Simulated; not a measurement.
The input, for the program:

```yaml
crystal:
  periodic: [false, false, false]
  atoms:
    - {symbol: N, position_ang: [0.000000, 0.000000, 0.000000]}
    - {symbol: O, position_ang: [0.000000, 0.000000, 3.045000]}
basis:
  gaussian: {orbitals: 6-31G}
magnetization: {spin_polarized: false, initial_magnetization: 3}
correlation: {method: ccsdt_q, electrons: outside_noble_gas}
```

```sh
$ dft run in.yaml --threads 1 --pin off --events-out ev --progress --plain --max-ram 2393MiB
```

The program prints:

```
319 factors; integrals over basis functions are off by at most 2.3e-8 eV
mean field evaluation 1: about -3500.5285 eV, gradient 3.5e1 eV
mean field evaluation 2: about -3500.5287 eV, gradient 3.5e1 eV
mean field evaluation 4: about -3502.6520 eV, gradient 2.7e1 eV
mean field evaluation 8: about -3502.6521 eV, gradient 2.7e1 eV
mean field evaluation 16: about -3507.1889 eV, gradient 1.6e-5 eV
mean field evaluation 32: about -3510.8089 eV, gradient 3.9e-2 eV
mean field evaluation 64: about -3510.8130 eV, gradient 1.2e-1 eV
mean field evaluation 96: about -3510.8289 eV, gradient 1.7e-5 eV
mean field evaluation 128: about -3511.2840 eV, gradient 2.9e-5 eV
mean field evaluation 160: about -3510.8011 eV, gradient 1.0e-6 eV
...
cycle 270  -10.11975898 eV  change    1.7e-4 eV  update   7.8e-6
cycle 271  -10.12013083 eV  change   -3.7e-4 eV  update   4.9e-6
cycle 272  -10.11971654 eV  change    4.1e-4 eV  update   2.3e-5
cycle 273  -10.11986151 eV  change   -1.4e-4 eV  update   7.9e-6
cycle 274  -10.11986311 eV  change   -1.6e-6 eV  update   2.8e-6
cycle 275  -10.11977194 eV  change    9.1e-5 eV  update   3.0e-6
cycle 276  -10.11984855 eV  change   -7.7e-5 eV  update   3.8e-6
cycle 277  -10.11982415 eV  change    2.4e-5 eV  update   1.9e-6
cycle 278  -10.11982282 eV  change    1.3e-6 eV  update   9.5e-8
cycle 279  -10.11982270 eV  change    1.1e-7 eV  update   2.1e-8
perturbative correction -0.01608787 eV, -0.0005912182 hartree
WARN: these amplitudes may be one of several solutions (largest doubles amplitude 1.02, level shift 13.15 eV)
WARN: the results are in doubt because a second pair is broken (1.09)
Total energy: -3517.32482985 eV, -129.2593033686 hartree
In doubt: a second pair is broken (1.09)
```

Ran on 1 thread of Arm Neoverse V2, shared host: 41 s wall, 0.15 GiB peak host memory.
